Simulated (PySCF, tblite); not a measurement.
Isomers of C6H5F, one GFN2-xTB conformer each. Single-point energies are computed at PBE0/pcSseg-1 (PySCF, gas phase, no added dispersion term), electronic only.

Question: Rank them by PBE0/pcSseg-1 energy, lowest first (kJ/mol).
A. `Fc1ccccc1`
B. `C#C[C@@H](F)C#CC`
C. `C#CCC#CCF`
D. `[CH:1]#[C:2][C:3](=[CH2:4])[C:5](=[CH2:6])[F:7]` with C2–C3–C5–C6 0°
E. `[CH2:1]=[C:2]=[C:3]=[CH:4][C:5](=[CH2:6])[F:7]` with C3–C4–C5–C6 180°
F. `C1[C@@H]2[C@]([C@@H]21)(F)C#C`

Answer: A (0.0), D (312.2), E (319.2), B (408.7), C (413.6), F (420.5).

As drawn, the lowest has an aromatic ring, which the highest lacks; the highest has a three-membered ring and a C≡C bond, which the lowest lacks. Neighbours about 10 kJ/mol apart or less (C#CC(=C)C(=C)F and C=C=C=CC(=C)F; C#C[C@@H](F)C#CC and C#CCC#CCF; C#CCC#CCF and C#C[C@]1(F)[C@@H]2C[C@@H]21) can change places with a better method, another conformer or zero-point energy. GFN2-xTB itself gives, in the same order: 0.0, 292.8, 307.6, 335.6, 332.3, 359.0. Both levels put the same isomer lowest; measured from each level's own lowest isomer, the values differ by up to 81.3 kJ/mol (C#CCC#CCF: 332.3 against 413.6).

Q: Which frontier levels, dipoles and rotational constants go with these structures?

A: 
| SMILES | HOMO (eV, PBE0/pcSseg-1) | LUMO (eV) | dipole (D) | A, B, C (MHz) |
| --- | --- | --- | --- | --- |
| Fc1ccccc1 | -7.29 | -0.51 | 1.56 | 5736, 2587, 1783 |
| C#CC(=C)C(=C)F | -7.09 | -1.57 | 1.26 | 4616, 2179, 1480 |
| C=C=C=CC(=C)F | -6.67 | -2.21 | 1.28 | 8981, 1287, 1126 |
| C#C[C@@H](F)C#CC | -7.77 | -0.27 | 2.46 | 4708, 1457, 1168 |
| C#CCC#CCF | -7.77 | 0.24 | 1.74 | 9247, 959.6, 910.4 |
| C#C[C@]1(F)[C@@H]2C[C@@H]21 | -7.76 | 0.41 | 1.93 | 4166, 2782, 1891 |

Q: What happens when harmonic zero-point energies from GFN2-xTB frequencies are added?

A: 
```json
{"SMILES": "Fc1ccccc1", "ZPE (kJ/mol)": "235.0", "electronic (kJ/mol)": "0.0", "with ZPE (kJ/mol)": "0.0"}
{"SMILES": "C#CC(=C)C(=C)F", "ZPE (kJ/mol)": "220.5", "electronic (kJ/mol)": "312.2", "with ZPE (kJ/mol)": "297.6"}
{"SMILES": "C=C=C=CC(=C)F", "ZPE (kJ/mol)": "218.5", "electronic (kJ/mol)": "319.2", "with ZPE (kJ/mol)": "302.7"}
{"SMILES": "C#C[C@@H](F)C#CC", "ZPE (kJ/mol)": "219.4", "electronic (kJ/mol)": "408.7", "with ZPE (kJ/mol)": "393.0"}
{"SMILES": "C#CCC#CCF", "ZPE (kJ/mol)": "220.7", "electronic (kJ/mol)": "413.6", "with ZPE (kJ/mol)": "399.3"}
{"SMILES": "C#C[C@]1(F)[C@@H]2C[C@@H]21", "ZPE (kJ/mol)": "224.6", "electronic (kJ/mol)": "420.5", "with ZPE (kJ/mol)": "410.0"}
```

The zero-point energies span 16.5 kJ/mol. The order is unchanged.

Wall time of the runs with 12 atoms in the input, where recorded: PBE0/pcSseg-1 NMR shielding in PySCF (6 runs), 10 to 34 s each. They ran on one thread of Arm Neoverse N1 or Arm Neoverse V1 (where recorded). Some hosts were shared with other jobs.
